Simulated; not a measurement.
Born–Oppenheimer molecular dynamics of BFH3N (6 atoms, charge 0, multiplicity 1). It starts from a relaxed structure.

These are results of RKS B3LYP-D4/def2-SVP, not measurements.

| Quantity | Value |
| --- | --- |
| ensemble | NVE (velocity Verlet) |
| time step | 0.5 fs |
| steps asked | 150 |
| starting velocities drawn for | 500 K |
| masses | H 3.016 u |
| seed | 487115 |

Frames 1 fs apart, positions in Å, forces in eV/Å.

Velocities at 45 fs (Å/ps):

```
B 1.05 -5.48 -0.04
H 4.28 10.64 5.66
F -2.89 0.26 1.54
N 4.92 -3.43 -2.72
H 5.45 12.04 3.17
H -18.13 11.27 -5.78
```

```xyz
6
Properties=species:S:1:pos:R:3:forces:R:3 time_fs=45 energy_less_start_eV=0.068 T=368
B -0.064 0.000 -0.019 -0.31 -0.39 0.10
H 0.011 -0.464 1.124 -0.03 0.31 -0.57
F 1.045 0.457 -0.624 -0.18 0.03 0.17
N -1.282 0.014 -0.723 0.70 0.43 -0.76
H -2.142 -0.392 -0.443 -0.70 -0.48 0.88
H -1.399 0.330 -1.687 0.52 0.11 0.18
6
Properties=species:S:1:pos:R:3:forces:R:3 time_fs=46 energy_less_start_eV=0.078 T=350
B -0.063 -0.005 -0.019 -0.27 -0.25 0.09
H 0.016 -0.452 1.129 -0.06 0.24 -0.57
F 1.042 0.457 -0.622 -0.07 0.03 0.14
N -1.277 0.011 -0.726 0.57 0.56 -1.15
H -2.138 -0.381 -0.438 -0.84 -0.55 0.94
H -1.416 0.342 -1.692 0.67 -0.03 0.55
6
Properties=species:S:1:pos:R:3:forces:R:3 time_fs=47 energy_less_start_eV=0.085 T=337
B -0.062 -0.011 -0.019 -0.22 -0.09 0.04
H 0.020 -0.441 1.131 -0.09 0.16 -0.52
F 1.039 0.458 -0.621 0.03 0.02 0.10
N -1.271 0.008 -0.730 0.23 0.57 -1.35
H -2.136 -0.371 -0.431 -0.76 -0.52 0.92
H -1.431 0.353 -1.696 0.79 -0.14 0.81
6
Properties=species:S:1:pos:R:3:forces:R:3 time_fs=48 energy_less_start_eV=0.087 T=332
B -0.062 -0.017 -0.019 -0.16 0.08 -0.04
H 0.023 -0.428 1.133 -0.12 0.07 -0.45
F 1.036 0.458 -0.619 0.14 0.02 0.07
N -1.265 0.005 -0.734 -0.27 0.45 -1.33
H -2.137 -0.364 -0.420 -0.48 -0.40 0.80
H -1.444 0.364 -1.696 0.89 -0.22 0.95
6
Properties=species:S:1:pos:R:3:forces:R:3 time_fs=49 energy_less_start_eV=0.087 T=331
B -0.061 -0.023 -0.019 -0.12 0.25 -0.15
H 0.027 -0.416 1.133 -0.14 -0.03 -0.34
F 1.033 0.458 -0.617 0.25 0.02 0.04
N -1.260 0.003 -0.740 -0.83 0.24 -1.09
H -2.139 -0.357 -0.407 -0.09 -0.23 0.61
H -1.453 0.374 -1.694 0.94 -0.25 0.94
6
Properties=species:S:1:pos:R:3:forces:R:3 time_fs=50 energy_less_start_eV=0.089 T=328
B -0.061 -0.029 -0.019 -0.10 0.43 -0.30
H 0.030 -0.403 1.131 -0.17 -0.13 -0.22
F 1.030 0.458 -0.615 0.35 0.01 0.01
N -1.255 0.001 -0.746 -1.33 -0.02 -0.67
H -2.142 -0.351 -0.392 0.32 -0.06 0.38
H -1.460 0.383 -1.690 0.94 -0.24 0.80
6
Properties=species:S:1:pos:R:3:forces:R:3 time_fs=51 energy_less_start_eV=0.095 T=317
B -0.061 -0.034 -0.019 -0.11 0.59 -0.45
H 0.032 -0.391 1.129 -0.19 -0.23 -0.09
F 1.028 0.459 -0.614 0.44 0.01 -0.03
N -1.251 -0.001 -0.753 -1.70 -0.30 -0.11
H -2.143 -0.345 -0.376 0.68 0.09 0.14
H -1.464 0.392 -1.682 0.88 -0.16 0.53
6
Properties=species:S:1:pos:R:3:forces:R:3 time_fs=52 energy_less_start_eV=0.104 T=299
B -0.061 -0.039 -0.020 -0.15 0.74 -0.61
H 0.034 -0.380 1.127 -0.21 -0.31 0.04
F 1.025 0.459 -0.612 0.53 0.01 -0.06
N -1.248 -0.003 -0.760 -1.87 -0.59 0.53
H -2.143 -0.340 -0.359 0.92 0.20 -0.08
H -1.465 0.400 -1.673 0.79 -0.05 0.18
6
Properties=species:S:1:pos:R:3:forces:R:3 time_fs=53 energy_less_start_eV=0.115 T=278
B -0.061 -0.043 -0.021 -0.21 0.86 -0.73
H 0.035 -0.369 1.125 -0.22 -0.39 0.15
F 1.023 0.459 -0.610 0.60 0.01 -0.10
N -1.246 -0.006 -0.767 -1.85 -0.84 1.16
H -2.139 -0.333 -0.343 1.02 0.25 -0.26
H -1.463 0.408 -1.663 0.65 0.10 -0.22
6
Properties=species:S:1:pos:R:3:forces:R:3 time_fs=54 energy_less_start_eV=0.124 T=260
B -0.061 -0.046 -0.023 -0.26 0.94 -0.81
H 0.035 -0.360 1.123 -0.24 -0.44 0.22
F 1.022 0.460 -0.608 0.67 0.02 -0.14
N -1.246 -0.009 -0.772 -1.65 -1.02 1.69
H -2.133 -0.326 -0.327 0.97 0.25 -0.37
H -1.460 0.416 -1.654 0.51 0.25 -0.58
6
Properties=species:S:1:pos:R:3:forces:R:3 time_fs=55 energy_less_start_eV=0.128 T=253
B -0.062 -0.048 -0.026 -0.31 0.99 -0.82
H 0.035 -0.352 1.122 -0.25 -0.48 0.24
F 1.020 0.460 -0.607 0.73 0.03 -0.19
N -1.247 -0.013 -0.777 -1.32 -1.11 2.01
H -2.123 -0.318 -0.313 0.77 0.21 -0.42
H -1.454 0.425 -1.647 0.38 0.36 -0.82
6
Properties=species:S:1:pos:R:3:forces:R:3 time_fs=56 energy_less_start_eV=0.124 T=260
B -0.063 -0.050 -0.029 -0.34 1.00 -0.75
H 0.034 -0.346 1.122 -0.26 -0.50 0.22
F 1.019 0.460 -0.605 0.78 0.05 -0.24
N -1.249 -0.018 -0.780 -0.90 -1.05 2.03
H -2.111 -0.309 -0.300 0.44 0.12 -0.38
H -1.448 0.436 -1.642 0.29 0.38 -0.88
```

Of the whole run (75 fs, mean temperature of the second half 272 K): The conserved energy stayed within 0.081 meV per atom of its start (net change 0.063 meV per atom), so the integration is sound. Over the second half the temperature averaged 0.54 of the 500 K drawn at the start: a run that starts near a minimum puts about half its kinetic energy into the potential. A run of 0.075 ps of so small a system gives no equilibrium averages.

Run time: 2.3 min on 1 thread of Arm Neoverse V2, on a shared host, peak memory 0.099 GiB.
